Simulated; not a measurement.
System: cubic perovskite BaSnO₃. Method: PBE (plane waves, PAW).

Run with plane-wave cutoff 520 eV, 6×6×6 k mesh, scalar-relativistic PAW data made under PBE.

Computed at the level's own relaxed cell.

Hill averages of the elastic tensor: K = 134.3 GPa, G = 88.6 GPa. Volume 14.564 Å³/atom, mean atomic mass 60.807 u.

Task: Work out the density, the sound velocities of a polycrystal and the elastic Debye temperature at this level.

Result: ρ = 1.66054 × 60.807/14.564 = 6.933 g/cm³. v_l = √[(K + 4G/3)/ρ] = 6.034 km/s and v_t = √(G/ρ) = 3.575 km/s. The mean follows from 3/v_m³ = 1/v_l³ + 2/v_t³: v_m = 3.960 km/s. Θ_D = (ħ/k_B) v_m (6π²/V)^(1/3) = 76.38 K Å s/km × 3.960 × 1.5961 Å⁻¹ = 483 K, counting all atoms of the cell.

Note: the relaxation could not lower the start's symmetry, so the cell can be a saddle point above a distorted one.
